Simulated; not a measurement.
# CCSD/cc-pVDZ run of C4H4O (SMILES C#COC=C)

Aim: the energy change on altering one bond length of C4H4O at CCSD/cc-pVDZ, from 2 runs. 

The results are computed with an electronic-structure code.

49 further runs of the same task are left out: 49 set aside as unsound or not needed. Runs told in other sessions of the task aren't counted.

### Step 1. Starting point

C4H4O has 9 atoms, charge 0, and is taken as a singlet. As SMILES, `C#COC=C`. Geometry: relaxed at PBE0-D4/def2-TZVP. This is one conformer, not always the lowest.

Bond lengths: C1–C2 1.198 Å, C2–O3 1.295 Å, O3–C4 1.384 Å, C4–C5 1.319 Å, C1–H6 1.063 Å, C4–H7 1.081 Å, C5–H8 1.081 Å, C5–H9 1.083 Å. Angles: C1–C2–O3 177.5°, C2–O3–C4 118.3°, O3–C4–C5 125.6°, C2–C1–H6 179.3°, O3–C4–H7 109.0°, C5–C4–H7 125.4°, C4–C5–H8 119.0°, C4–C5–H9 121.9°, H8–C5–H9 119.1°.

### Step 2. The energy at CCSD/cc-pVDZ

File job.yaml:

```yaml
crystal:
  periodic: [false, false, false]
  atoms:
    - {symbol: C, position_ang: [0.660200, 1.980200, 0.871800]}
    - {symbol: C, position_ang: [0.897000, 0.967400, 0.277900]}
    - {symbol: O, position_ang: [1.206000, -0.111200, -0.369100]}
    - {symbol: C, position_ang: [0.210700, -1.043500, -0.602500]}
    - {symbol: C, position_ang: [-1.047000, -0.935700, -0.221200]}
    - {symbol: H, position_ang: [0.461600, 2.882200, 1.397400]}
    - {symbol: H, position_ang: [0.630300, -1.876400, -1.148800]}
    - {symbol: H, position_ang: [-1.736800, -1.731900, -0.461900]}
    - {symbol: H, position_ang: [-1.407900, -0.073700, 0.325400]}
basis:
  gaussian:
    orbitals: cc-pVDZ
correlation:
  method: ccsd
  frozen_orbitals: {C: 1, H: 0, O: 1}
accuracy: high
scf:
  omitted_lower_state_checks: [cluster_reference, increment]
```

Started as:

```
$ dft run job.yaml --threads 1 --pin off --max-ram 2610MiB --events-out events.jsonl --progress --plain --runs-dir runs
```

Output (excerpt; [...] marks lines left out):

```text
Warning: RAYON_NUM_THREADS=1 ignored (pool sized by the plan → 1); use --threads N
Functional definition: HF
  name "HF"
[...]
2045 factors; integrals over basis functions are off by at most 3.0e-9 eV
[...]
mean field -6219.29190348 eV, -228.5547618654 hartree, gradient 1.5e-8 eV, S^2 0.000000; 0 other end points of the search recorded, 0 dependent functions left out
5 core orbitals not correlated: weight in the atoms' cores, before any rotation towards them, 1.000 or more for the frozen orbitals, at most 0.000 for the correlated occupied ones
reference -6219.29190348 eV, -228.5547618654 hartree; 13, 13 occupied and 72, 72 virtual orbitals, 2045 factors
second order -18.86007442 eV of doubles, -0.00000000 eV of singles
cycle   1  -19.09461623 eV  change   -2.3e-1 eV  update   1.1e-1
[...]
cycle  22  -19.79269457 eV  change   -1.1e-9 eV  update   2.4e-9
Total energy: -6239.08459805 eV, -229.2821299748 hartree
Checks for a lower state left out: cluster_reference, increment
```

Wall time 16 s (1 thread of Arm Neoverse V2, shared host); peak memory 0.6 GiB.

### Step 3. The distorted shape at the same level

File run.yaml:

```yaml
crystal:
  periodic: [false, false, false]
  atoms:
    - {symbol: C, position_ang: [0.763677, 2.099638, 0.907907]}
    - {symbol: C, position_ang: [1.000477, 1.086838, 0.314007]}
    - {symbol: O, position_ang: [1.309477, 0.008238, -0.332993]}
    - {symbol: C, position_ang: [0.314177, -0.924062, -0.566393]}
    - {symbol: C, position_ang: [-0.943523, -0.816262, -0.185093]}
    - {symbol: H, position_ang: [0.565077, 3.001638, 1.433507]}
    - {symbol: H, position_ang: [0.733777, -1.756962, -1.112693]}
    - {symbol: H, position_ang: [-1.736800, -1.731900, -0.461900]}
    - {symbol: H, position_ang: [-1.304423, 0.045738, 0.361507]}
basis:
  gaussian:
    orbitals: cc-pVDZ
correlation:
  method: ccsd
  frozen_orbitals: {C: 1, H: 0, O: 1}
accuracy: high
scf:
  omitted_lower_state_checks: [cluster_reference, increment]
```

Started as:

```
$ dft run run.yaml --threads 1 --pin off --max-ram 2610MiB --events-out events.jsonl --progress --plain --runs-dir runs
```

Output (excerpt; [...] marks lines left out):

```text
Warning: RAYON_NUM_THREADS=1 ignored (pool sized by the plan → 1); use --threads N
[... 2 set-up lines as earlier in the session ...]
[...]
2047 factors; integrals over basis functions are off by at most 3.2e-9 eV
[...]
mean field -6218.90261454 eV, -228.5404557607 hartree, gradient 1.4e-8 eV, S^2 0.000000; 0 other end points of the search recorded, 0 dependent functions left out
5 core orbitals not correlated: weight in the atoms' cores, before any rotation towards them, 1.000 or more for the frozen orbitals, at most 0.000 for the correlated occupied ones
reference -6218.90261454 eV, -228.5404557607 hartree; 13, 13 occupied and 72, 72 virtual orbitals, 2047 factors
second order -18.92937442 eV of doubles, -0.00000000 eV of singles
cycle   1  -19.16044342 eV  change   -2.3e-1 eV  update   1.1e-1
[...]
cycle  22  -19.87595380 eV  change   -1.2e-9 eV  update  8.6e-10
Total energy: -6238.77856834 eV, -229.2708835905 hartree
Checks for a lower state left out: cluster_reference, increment
```

Run time: 17 s. Hardware: 1 thread of Arm Neoverse V2, shared host; peak memory 0.59 GiB.

### Step 4. What came out

Level: CCSD/cc-pVDZ, 5 core orbitals frozen.

```
                                                         quantity          value
                                        first shape: total energy  -229.28213 Eh
         first shape: correlation energy (5 core orbitals frozen)     -727.4 mEh
                                       first shape: T1 diagnostic          0.013
                                    distorted shape: total energy  -229.27088 Eh
     distorted shape: correlation energy (5 core orbitals frozen)     -730.4 mEh
                                   distorted shape: T1 diagnostic          0.013
energy change with the C5–H8 bond stretched from 1.081 to 1.243 Å       0.306 eV
```

What this shows: With the C5–H8 bond stretched from 1.081 to 1.243 Å the energy rises by 0.31 eV (29.5 kJ/mol). The first shape isn't relaxed at this level, so the change isn't measured from a minimum.
